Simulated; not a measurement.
Born–Oppenheimer molecular dynamics of CH5B (7 atoms, charge 0, multiplicity 1). It goes on from the last frame of an earlier run, with new velocities.

Level of theory: RKS PBE0/def2-SVPD.

- ensemble: NVE (velocity Verlet)
- time step: 0.5 fs
- steps asked: 150
- starting velocities drawn for: 2000 K
- seed: 242509

First frame:

```xyz
7
Properties=species:S:1:pos:R:3
B 0.008 -0.035 0.009
C -0.023 -0.048 1.555
H -0.923 -0.392 2.151
H 0.755 -0.713 2.052
H 0.242 0.982 2.037
H 1.096 0.027 -0.582
H -1.102 0.098 -0.557
```

Question: What does the run give?

Answer: The run went to its last step.

```
steps done                                               : 150
time covered                                             : 75 fs
mean temperature over the second half                    : 1238 K
spread of the potential energy over the second half      : 32.5 meV per atom
mean potential energy of the second half above the start : 70.5 meV per atom
```

The conserved energy stayed within 0.48 meV per atom of its start (net change 0.11 meV per atom), so the integration is sound. A run of 0.075 ps of so small a system gives no equilibrium averages.

Question: What happens to the structure?

Answer: The same pairs are bonded in the first frame and the last. Pairs count as bonded within 1.25 times the sum of covalent radii (0.12 Å more for H–H). The details hang on the random start.

Question: How do temperature and energy run in time?

Answer: 
```tsv
time (fs)	T (K)	potential energy less start (eV)	conserved less start (meV/atom)
0	2000	0.000	0.00
3.5	1297	0.456	0.23
7	1003	0.646	0.23
10.5	1112	0.575	0.17
14	1317	0.442	0.14
17.5	1206	0.515	0.28
21	1311	0.445	-0.09
24.5	1037	0.624	0.21
28	1222	0.504	0.16
31.5	1462	0.348	0.10
35	1474	0.341	0.19
38.5	1393	0.391	-0.17
42	616	0.897	0.42
45.5	1091	0.589	0.21
49	1695	0.198	0.13
52.5	1362	0.414	0.18
56	718	0.831	0.37
59.5	1230	0.498	0.09
63	1431	0.368	0.08
66.5	1030	0.629	0.28
70	1248	0.488	0.27
73.5	1868	0.085	-0.03
```

Time of the run: 3.4 min on 1 thread of Arm Neoverse V1 (shared host), peak memory 0.11 GiB.
